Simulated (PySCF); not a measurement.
Species: 2-fluoropropene, C3H5F.
Numbering: `[CH2:1]=[C:2]([CH3:3])[F:4]` (hydrogens: H5, H6 on C1; H7, H8, H9 on C3)

Cartesian coordinates in Å at the PBE0-D3(BJ)/def2-SVP level; atoms count from 1:
```xyz
9
C3H5F angstrom
C      1.2911    0.0807    0.6045
C      0.2416    0.3995   -0.1482
C     -1.0266   -0.3540   -0.3214
F      0.2586    1.5298   -0.8691
H      1.2853   -0.8364    1.1929
H      2.1662    0.7311    0.6406
H     -1.8830    0.2640   -0.0072
H     -1.0212   -1.2806    0.2657
H     -1.1792   -0.6036   -1.3835
```

Theory: core-valence-separated Tamm–Dancoff BHandHLYP/aug-pcX-1 (pcseg-1 on H) in PySCF, non-relativistic, gas phase, PBE0-D3(BJ)/def2-SVP geometry. No empirical shift is added; at this level the pattern usually sits a few eV under experiment.

The lowest roots of each edge with f over 0.003 (five at most, numbered afresh; weaker and dark ones are left out), with transition dipoles (au) in the frame of the coordinates:

```csv
root,edge,E (eV),f,μx,μy,μz
1,C,282.99,0.0535,-0.0354,0.0441,0.0672
2,C,284.84,0.0730,-0.0411,0.0517,0.0781
3,C,285.65,0.0094,0.0153,-0.0235,0.0236
4,C,285.82,0.0077,0.0292,0.0158,-0.0031
5,C,285.83,0.0080,-0.0085,0.0216,0.0246
6,F,686.05,0.0092,-0.0096,0.0117,0.0179
7,F,686.42,0.0184,-0.0006,-0.0276,0.0181
8,F,687.42,0.0210,0.0007,-0.0292,0.0198
9,F,688.42,0.0041,-0.0063,0.0080,0.0118
```

Problem. Molecules are fixed in this frame and the field points along (1, 0, −1)/√2. What effective strengths 3 f cos²θ do the roots have (θ between field and μ)?

Solution. root 1 (C1): 0.110, root 2 (C2): 0.149, root 3 (C1): 0.001, root 4 (C3): 0.011, root 5 (C3): 0.012, root 6 (F4): 0.019, root 7 (F4): 0.009, root 8 (F4): 0.009, root 9 (F4): 0.008. Root 2 is the strongest. Averaged over all orientations cos²θ is 1/3, which gives f back.

The PySCF run behind this (9 atoms in its input) took 2.6 s of wall time on one thread of AMD EPYC 9R45, with a peak memory of 0.59 GiB. The host was shared with other jobs, which can slow a run.
